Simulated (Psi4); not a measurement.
**C4H2 (1,3-butadiyne) at MP2/cc-pCVDZ (density fitting, density fitting for correlation, sweep point 2)**

Aim: the vertical electron affinity of C4H2 (1,3-butadiyne) at MP2/cc-pCVDZ (density fitting, density fitting for correlation, sweep point 2), from 2 runs. The job is set up through a Python script.

The results are computed with Psi4 1.11.

### Step 1. The molecule

C4H2: 6 atoms, total charge 0, spin state singlet. As SMILES, `C#CC#C`. The shape is that of a PBE0-D4/def2-TZVP optimisation.

Bond lengths: C1–C2 1.205 Å, C2–C3 1.364 Å, C3–C4 1.205 Å, C1–H5 1.064 Å, C4–H6 1.064 Å. Angles: C1–C2–C3 180.0°, C2–C3–C4 180.0°, C2–C1–H5 180.0°, C3–C4–H6 180.0°.

### Step 2. A single-point energy at MP2/cc-pCVDZ (density fitting, density fitting for correlation, sweep point 2)

File calc.py:

```python
import psi4

psi4.set_memory('1600 MB')
psi4.set_num_threads(1)
psi4.set_output_file('c4h2.out', False)

m = psi4.geometry("""
C      2.68178593    -2.08283724     1.08602560
C      0.96937281    -0.75311255     0.39253391
C     -0.96958068     0.75277240    -0.39264729
C     -2.68180483     2.08279944    -1.08604450
H      4.19498413    -3.25775556     1.69878820
H     -4.19475736     3.25811461    -1.69865592
units au
symmetry c1
""")

psi4.set_options({
    'basis': 'cc-pCVDZ',
    'puream': True,
    'scf_type': 'df',
    'num_frozen_docc': 0,
})

energy_value = psi4.energy('mp2')
print(f'mp2 energy: {energy_value:.10f} Eh')
for k, v in sorted(psi4.core.scalar_variables().items()):
    print(f'{k:45s} {v:18.10f}')
```

The run is started by

```console
python calc.py
```

c4h2.out (excerpt; [...] marks lines left out):

```text
[...]
  Running in c1 symmetry.
[...]
  Nuclear repulsion =   77.394978195692673
[...]
  Multiplicity = 1
[...]
  Nalpha       = 13
  Nbeta        = 13
[...]
    Number of basis functions: 82
[...]
   @DF-RHF iter   1:  -152.46908431889790   -1.12995e+00   3.17024e-03 ADIIS/DIIS
[...]
   @DF-RHF iter   9:  -152.51144338217233   -4.59863e-11   7.94109e-09 DIIS
[...]
    Orbital Energies [Eh]
    ---------------------
    Doubly Occupied:
       1A    -11.272212     2A    -11.271161     3A    -11.265875
       4A    -11.265742     5A     -1.092774     6A     -1.021468
       7A     -0.850481     8A     -0.729593     9A     -0.702072
      10A     -0.491123    11A     -0.491123    12A     -0.367781
      13A     -0.367781
[...]
  @DF-RHF Final Energy:  -152.51144338217233
   => Energetics <=
    Nuclear Repulsion Energy =             77.3949781956926728
    One-Electron Energy =                -357.4344679571058805
    Two-Electron Energy =                 127.5280463792408909
    Total Energy =                       -152.5114433821723310
[...]
 Multipole Moments:
 ------------------------------------------------------------------------------------
     Multipole            Electronic (a.u.)      Nuclear  (a.u.)        Total (a.u.)
 ------------------------------------------------------------------------------------
 L = 1.  Multiply by 2.5417464519 to convert [e a0] to [Debye]
 Dipole X            :         -0.0001992            0.0003054            0.0001062
 Dipole Y            :         -0.0000636            0.0000998            0.0000362
 Dipole Z            :          0.0000021           -0.0000018            0.0000003
 Magnitude           :                                                    0.0001122
[...]
```

The script printed:

```text
mp2 energy: -153.1532651548 Eh
CURRENT CORRELATION ENERGY                         -0.6418217727
CURRENT ENERGY                                   -153.1532651548
CURRENT REFERENCE ENERGY                         -152.5114433822
CUSTOM SCS-MP2 CORRELATION ENERGY                  -0.6487858848
CUSTOM SCS-MP2 TOTAL ENERGY                      -153.1602292670
DD SOLVATION ENERGY                                 0.0000000000
HF KINETIC ENERGY                                 152.1967828380
HF POTENTIAL ENERGY                              -304.7082262201
HF TOTAL ENERGY                                  -152.5114433822
HF VIRIAL RATIO                                     2.0020674586
MP2 CORRELATION ENERGY                             -0.6418217727
MP2 DOUBLES ENERGY                                 -0.6418217727
MP2 OPPOSITE-SPIN CORRELATION ENERGY               -0.5017445699
MP2 SAME-SPIN CORRELATION ENERGY                   -0.1400772028
MP2 SINGLES ENERGY                                 -0.0000000000
MP2 TOTAL ENERGY                                 -153.1532651548
NUCLEAR REPULSION ENERGY                           77.3949781957
ONE-ELECTRON ENERGY                              -357.4344679571
PCM POLARIZATION ENERGY                             0.0000000000
PE ENERGY                                           0.0000000000
SCF ITERATION ENERGY                             -152.5114433822
SCF ITERATIONS                                      9.0000000000
SCF TOTAL ENERGY                                 -152.5114433822
SCS-MP2 CORRELATION ENERGY                         -0.6487858848
SCS-MP2 TOTAL ENERGY                             -153.1602292670
TWO-ELECTRON ENERGY                               127.5280463792
```

Run time: 3.9 s. Hardware: 1 thread of Intel Xeon at 2.70GHz, shared host; peak memory 0.24 GiB.

### Step 3. The doublet anion

File run.py:

```python
import psi4

psi4.set_memory(1600000000)
psi4.set_num_threads(1)
psi4.set_output_file('c4h2.out', False)

molecule = psi4.geometry("""
-1 2
C      2.68178593    -2.08283724     1.08602560
C      0.96937281    -0.75311255     0.39253391
C     -0.96958068     0.75277240    -0.39264729
C     -2.68180483     2.08279944    -1.08604450
H      4.19498413    -3.25775556     1.69878820
H     -4.19475736     3.25811461    -1.69865592
units au
symmetry c1
""")

psi4.set_options({
    'basis': 'cc-pCVDZ',
    'reference': 'uhf',
    'puream': True,
    'scf_type': 'df',
    'num_frozen_docc': 0,
    'maxiter': 100,
})

E = psi4.energy("mp2")
print('E =', round(E, 9))
```

The run is started by

```console
python run.py
```

c4h2.out (excerpt; [...] marks lines left out):

```text
[...]
  Running in c1 symmetry.
[...]
  Nuclear repulsion =   77.394978195692673
[...]
  Multiplicity = 2
[...]
  Nalpha       = 14
  Nbeta        = 13
[...]
    Number of basis functions: 82
[...]
   @DF-UHF iter   1:  -152.30361707850662   -9.64486e-01   5.10118e-03 ADIIS/DIIS
[...]
   @DF-UHF iter  15:  -152.42285996210128   -4.91696e-12   8.58350e-09 DIIS
[...]
   @S^2 Observed:                8.047080714E-01
[...]
    Orbital Energies [Eh]
    ---------------------
    Alpha Occupied:
       1A    -11.012381     2A    -11.011071     3A    -10.993104
       4A    -10.993091     5A     -0.841133     6A     -0.774318
       7A     -0.612172     8A     -0.488418     9A     -0.451674
      10A     -0.282827    11A     -0.238123    12A     -0.177810
      13A     -0.125538    14A      0.056387
    Alpha Virtual:
      15A      0.351263    16A      0.352259    17A      0.363576
      18A      0.528870    19A      0.569299    20A      0.661753
      21A      0.674880    22A      0.711976    23A      0.820863
      24A      0.857173    25A      0.863375    26A      0.881217
[...]
  @DF-UHF Final Energy:  -152.42285996210128
   => Energetics <=
    Nuclear Repulsion Energy =             77.3949781956926728
    One-Electron Energy =                -363.9487338524090774
    Two-Electron Energy =                 134.1308956946151341
    Total Energy =                       -152.4228599621012847
  UHF NO Occupations:
  HONO-2 :   12  A 1.9984152
  HONO-1 :   13  A 1.9791922
[...]
 Multipole Moments:
 ------------------------------------------------------------------------------------
     Multipole            Electronic (a.u.)      Nuclear  (a.u.)        Total (a.u.)
 ------------------------------------------------------------------------------------
 L = 1.  Multiply by 2.5417464519 to convert [e a0] to [Debye]
 Dipole X            :         -0.0002537            0.0003054            0.0000517
 Dipole Y            :         -0.0000688            0.0000998            0.0000310
 Dipole Z            :          0.0000093           -0.0000018            0.0000075
 Magnitude           :                                                    0.0000607
[...]
```

Standard output:

```text
E = -153.061234045
```

Wall time 3.6 s (1 thread of Intel Xeon at 2.70GHz, shared host); peak memory 0.24 GiB.

### Step 4. What came out

At MP2/cc-pCVDZ (density fitting, density fitting for correlation, sweep point 2):

| quantity | value |
| --- | --- |
| singlet C4H2: total energy | -153.15327 Eh |
| singlet C4H2: HOMO energy (Hartree–Fock orbitals) | -10.01 eV |
| singlet C4H2: LUMO energy (Hartree–Fock orbitals) | 3.25 eV |
| singlet C4H2: HOMO–LUMO gap (Hartree–Fock orbitals) | 13.26 eV |
| singlet C4H2: correlation energy | -641.8 mEh |
| doublet anion: total energy | -153.06123 Eh |
| doublet anion: HOMO energy (Hartree–Fock orbitals) (highest over α and β) | 1.53 eV |
| doublet anion: LUMO energy (Hartree–Fock orbitals) (lowest over α and β) | 9.56 eV |
| doublet anion: correlation energy | -638.4 mEh |
| doublet anion: ⟨S²⟩ of the reference determinant | 0.805 |
| vertical electron affinity (to the doublet anion) | -2.504 eV |

**Reading.** The anion lies 2.50 eV (58 kcal/mol) above the neutral: the electron isn't bound at this level, and such a value depends on the basis. Without diffuse functions anions come out too high. The HOMO (doublet anion) lies at positive energy, 1.53 eV: the electron is unbound at this level or held by a compact basis; values depend on the basis.
